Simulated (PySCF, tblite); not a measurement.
# C₂H₅N: changes of charge, part 3 of 3

tblite 0.8.0 and PySCF 2.14.0. Atoms count from 0. Earlier steps stand in the parts before.

## 27. Single point (C2H5N): PBE/def2-SV(P)

Geometry: PBE0-D3(BJ)/def2-SVP.

Job settings and geometry (Å):

```
{"job": {"kind": "sp", "xc": "PBE", "basis": "def2-SV(P)", "grid": 2}, "charge": 0, "multiplicity": 1}
C      1.247922    -0.191296     0.354563
N      0.133449    -0.747657     0.157043
C     -0.979061     0.065685    -0.242335
H      2.112455    -0.798447     0.661248
H      1.417475     0.899696     0.235710
H     -0.743186     1.144838    -0.344164
H     -1.373214    -0.303156    -1.203243
H     -1.796016    -0.051001     0.488256
```

The program printed:

```text
coarse grid: 6336 points
cycle   1  E = -133.5941699784  dE =  1.225e-01  |g| = 3.444e-01  |ddm| = 2.692e+00
cycle   2  E = -133.5132179419  dE =  8.095e-02  |g| = 6.577e-01  |ddm| = 1.344e+00
cycle   3  E = -133.6196763649  dE = -1.065e-01  |g| = 1.944e-01  |ddm| = 9.124e-01
cycle   4  E = -133.6286940579  dE = -9.018e-03  |g| = 2.712e-02  |ddm| = 1.645e-01
cycle   5  E = -133.6288685231  dE = -1.745e-04  |g| = 4.347e-03  |ddm| = 2.727e-02
cycle   6  E = -133.6288721842  dE = -3.661e-06  |g| = 1.620e-03  |ddm| = 5.670e-03
final grid: 60272 points
cycle   7  E = -133.6505906374  dE =  5.673e-07  |g| = 9.312e-03  |ddm| = 1.641e-02
cycle   8  E = -133.6505493239  dE =  4.131e-05  |g| = 1.563e-02  |ddm| = 2.587e-02
cycle   9  E = -133.6506089226  dE = -5.960e-05  |g| = 4.700e-03  |ddm| = 1.755e-02
cycle  10  E = -133.6506142667  dE = -5.344e-06  |g| = 2.452e-04  |ddm| = 3.532e-03
cycle  11  E = -133.6506142787  dE = -1.207e-08  |g| = 1.002e-04  |ddm| = 3.260e-04
cycle  12  E = -133.6506142813  dE = -2.555e-09  |g| = 6.453e-06  |ddm| = 1.225e-04
converged SCF energy = -133.6506142813
```

Run time: 1.4 s. Hardware: 1 thread of Arm Neoverse V2, shared host.

## 28. Single point (C2H5N+ (doublet)): PBE/def2-SV(P)

Geometry: PBE0-D3(BJ)/def2-SVP, that of another charge or spin state.

The job, as its differences from that of step 27:

```diff
@@ -1,2 +1,2 @@
-{"job": {"kind": "sp", "xc": "PBE", "basis": "def2-SV(P)", "grid": 2}, "charge": 0, "multiplicity": 1}
+{"job": {"kind": "sp", "xc": "PBE", "basis": "def2-SV(P)", "grid": 2}, "charge": 1, "multiplicity": 2}
 C      1.247922    -0.191296     0.354563
```

The program printed:

```text
final grid: 60272 points
cycle   1  E = -132.7175589293  dE =  5.055e-01  |g| = 1.037e+00  |ddm| = 1.293e+00
cycle   2  E = -130.1906092998  dE =  2.527e+00  |g| = 1.913e+00  |ddm| = 7.114e+00
cycle   3  E = -133.2159531981  dE = -3.025e+00  |g| = 3.532e-01  |ddm| = 7.009e+00
cycle   4  E = -133.1686841158  dE =  4.727e-02  |g| = 4.266e-01  |ddm| = 7.514e-01
cycle   5  E = -133.2963924818  dE = -1.277e-01  |g| = 6.681e-02  |ddm| = 5.107e-01
cycle   6  E = -133.2988052077  dE = -2.413e-03  |g| = 2.355e-02  |ddm| = 8.410e-02
cycle   7  E = -133.2990979445  dE = -2.927e-04  |g| = 1.394e-02  |ddm| = 3.152e-02
cycle   8  E = -133.2991756279  dE = -7.768e-05  |g| = 6.752e-03  |ddm| = 1.106e-02
cycle   9  E = -133.2992023899  dE = -2.676e-05  |g| = 1.778e-03  |ddm| = 7.219e-03
cycle  10  E = -133.2992048878  dE = -2.498e-06  |g| = 3.677e-04  |ddm| = 2.687e-03
cycle  11  E = -133.2992050426  dE = -1.548e-07  |g| = 8.759e-05  |ddm| = 6.654e-04
cycle  12  E = -133.2992050587  dE = -1.603e-08  |g| = 4.659e-05  |ddm| = 2.618e-04
cycle  13  E = -133.2992050617  dE = -2.985e-09  |g| = 1.299e-05  |ddm| = 1.206e-04
converged SCF energy = -133.2992050617
```

It took 2.6 s on 1 thread of Arm Neoverse V2, shared host.

## 29. Single point (C₂H₅N): PBE/def2-SV(P)

Geometry: PBE0-D3(BJ)/def2-SVP, that of another charge or spin state.

Job settings and geometry (Å):

```
{"job": {"kind": "sp", "xc": "PBE", "basis": "def2-SV(P)", "grid": 2}, "charge": 0, "multiplicity": 1}
C      1.389947    -0.143112     0.373672
N      0.194535    -0.271784     0.093181
C     -1.103108     0.075201    -0.278718
H      1.998033    -1.027468     0.645346
H      1.875170     0.856337     0.358927
H     -1.141284     1.173144    -0.451901
H     -1.372456    -0.442336    -1.214033
H     -1.804213    -0.184137     0.531232
```

The program printed:

```text
coarse grid: 6336 points
cycle   1  E = -133.5566135677  dE =  2.158e-01  |g| = 3.757e-01  |ddm| = 2.761e+00
cycle   2  E = -133.4580162413  dE =  9.860e-02  |g| = 7.322e-01  |ddm| = 1.590e+00
cycle   3  E = -133.5855381195  dE = -1.275e-01  |g| = 1.920e-01  |ddm| = 1.126e+00
cycle   4  E = -133.5945798813  dE = -9.042e-03  |g| = 2.314e-02  |ddm| = 1.657e-01
cycle   5  E = -133.5947193115  dE = -1.394e-04  |g| = 5.630e-03  |ddm| = 3.546e-02
cycle   6  E = -133.5947253479  dE = -6.036e-06  |g| = 3.058e-03  |ddm| = 7.734e-03
final grid: 60272 points
cycle   7  E = -133.6164730172  dE = -2.576e-06  |g| = 8.347e-03  |ddm| = 1.882e-02
cycle   8  E = -133.6164526652  dE =  2.035e-05  |g| = 1.216e-02  |ddm| = 2.752e-02
cycle   9  E = -133.6164910493  dE = -3.838e-05  |g| = 2.161e-03  |ddm| = 1.704e-02
cycle  10  E = -133.6164921365  dE = -1.087e-06  |g| = 2.087e-04  |ddm| = 1.721e-03
cycle  11  E = -133.6164921462  dE = -9.679e-09  |g| = 7.946e-05  |ddm| = 2.390e-04
converged SCF energy = -133.6164921462
```

It took 1.2 s on 1 thread of Arm Neoverse V2, shared host.

## 30. Single point (C₂H₅N+ (doublet), C=[N+]C): PBE/def2-SV(P)

Geometry: PBE0-D3(BJ)/def2-SVP.

The job, as its differences from that of step 29:

```diff
@@ -1,2 +1,2 @@
-{"job": {"kind": "sp", "xc": "PBE", "basis": "def2-SV(P)", "grid": 2}, "charge": 0, "multiplicity": 1}
+{"job": {"kind": "sp", "xc": "PBE", "basis": "def2-SV(P)", "grid": 2}, "charge": 1, "multiplicity": 2}
 C      1.389947    -0.143112     0.373672
```

The program printed:

```text
final grid: 60272 points
cycle   1  E = -133.0320103258  dE =  2.304e-01  |g| = 8.056e-01  |ddm| = 9.392e-01
cycle   2  E = -131.8327974288  dE =  1.199e+00  |g| = 1.601e+00  |ddm| = 2.259e+00
cycle   3  E = -133.3065147362  dE = -1.474e+00  |g| = 1.953e-01  |ddm| = 1.969e+00
cycle   4  E = -133.3102964187  dE = -3.782e-03  |g| = 1.817e-01  |ddm| = 3.376e-01
cycle   5  E = -133.3298439342  dE = -1.955e-02  |g| = 2.514e-02  |ddm| = 1.693e-01
cycle   6  E = -133.3301299493  dE = -2.860e-04  |g| = 8.406e-03  |ddm| = 2.440e-02
cycle   7  E = -133.3301717013  dE = -4.175e-05  |g| = 2.396e-03  |ddm| = 9.595e-03
cycle   8  E = -133.3301760847  dE = -4.383e-06  |g| = 5.056e-04  |ddm| = 3.144e-03
cycle   9  E = -133.3301765471  dE = -4.624e-07  |g| = 1.955e-04  |ddm| = 1.385e-03
cycle  10  E = -133.3301765912  dE = -4.409e-08  |g| = 7.309e-05  |ddm| = 3.592e-04
cycle  11  E = -133.3301766016  dE = -1.043e-08  |g| = 1.033e-05  |ddm| = 2.504e-04
cycle  12  E = -133.3301766017  dE = -1.011e-10  |g| = 3.269e-06  |ddm| = 2.188e-05
converged SCF energy = -133.3301766017
```

Wall time 2.4 s (1 thread of Arm Neoverse V2, shared host).

## 31. Changes of charge: PBE/def2-SV(P)

This step combines the energies above: geometries from PBE0-D3(BJ)/def2-SVP, zero-point and thermal terms from PBE0-D3(BJ)/def2-SVP.

Job settings and geometry (Å):

```
{"job": {"kind": "rx", "dirs": [1], "geom": {"xc": "PBE0", "basis": "def2-SVP", "d3": "d3bj", "grid": 1}, "hess": 1, "level": {"xc": "PBE", "basis": "def2-SV(P)"}}, "charge": 0, "multiplicity": 1}
C      1.247922    -0.191296     0.354563
N      0.133449    -0.747657     0.157043
C     -0.979061     0.065685    -0.242335
H      2.112455    -0.798447     0.661248
H      1.417475     0.899696     0.235710
H     -0.743186     1.144838    -0.344164
H     -1.373214    -0.303156    -1.203243
H     -1.796016    -0.051001     0.488256
```

Output (the driver's rows laid out field by field):

```text
ionisation and electron attachment, PBE/def2-SV(P) // PBE0-D3(BJ)/def2-SVP

row 1
  change                  oxidation
  charge                  1
  multiplicity            2
  vertical_ev             9.5623
  vertical_s2             0.756
  formula                 C2H5N
  smiles                  C=[N+]C
  kept                    yes
  pieces                  1
  point_group             Cs
  adiabatic_electronic_ev 8.7196
  adiabatic_ev            8.6342
  free_energy_ev          8.5981
  s2                      0.756
  bonds_moved             1 2 1.435 1.394; 0 1 1.261 1.235; 0 3 1.1 1.107
  spin_on                 1 N 0.782; 4 H 0.102; 5 H 0.091; 0 C -0.081
  charge_moved            1 N 0.352; 4 H 0.148; 5 H 0.132; 3 H 0.11
  vertical_back_ev        7.791
  relaxation_parent_ev    0.9285
  relaxation_ion_ev       0.8428
  reorganisation_ev       1.7713
```

It took 7.8 s on 1 thread of Arm Neoverse V2, shared host.

Energy taken up on oxidation, or given off on reduction (eV; adiabatic with zero-point energy):

```csv
change,product,vertical,adiabatic,free energy,reorganisation,⟨S²⟩
oxidation (multiplicity 2),C=[N+]C,9.56,8.63,8.60,1.77,0.76
```

On oxidation to multiplicity 2 charge changes most on N1 (+0.35 e), H4 (+0.15 e), H5 (+0.13 e); the spin sits on N1 (0.78), H4 (0.10), H5 (0.09); the bond N1–C2 goes from 1.435 to 1.394 Å.

## 32. Results

What follows sums up all 3 parts.

```
                                     quantity                                value
    strongest single infrared mode (GFN2-xTB)                2882 cm⁻¹, 105 km/mol
                 zero-point energy (GFN2-xTB)                        41.5 kcal/mol
                                  point group                                   Cs
         rotational constants (main isotopes)               53.94, 10.68, 9.44 GHz
ionisation energy (wB97X-D3(BJ)/ma-def2-TZVP)  vertical 9.91 eV, adiabatic 9.03 eV
             ionisation energy (HF/6-311+G**)  vertical 8.54 eV, adiabatic 7.71 eV
     ionisation energy (BHandHLYP/def2-TZVPP)  vertical 9.67 eV, adiabatic 8.75 eV
           ionisation energy (PBE/def2-SV(P))  vertical 9.56 eV, adiabatic 8.63 eV
```

What this shows: All 18 modes are real, so the xTB geometry is a minimum. The strongest single mode, at 2882 cm⁻¹, moves mainly H5. GFN2-xTB is a fitted tight-binding method: band positions and strengths are rough. Its intensities can rank the bands wrongly. Over 2 steps the energy fell by 0.032 eV; of the close pairs, C0–H3 changed most, 1.080 to 1.100 Å (PBE0/def2-SVP). At wB97X-D3(BJ)/ma-def2-TZVP, relaxation with the zero-point term after oxidation moves the energy taken up from 9.91 eV (vertical) to 9.03 eV (adiabatic, with zero-point energy). In steps 18, 20 the state is spin-contaminated.
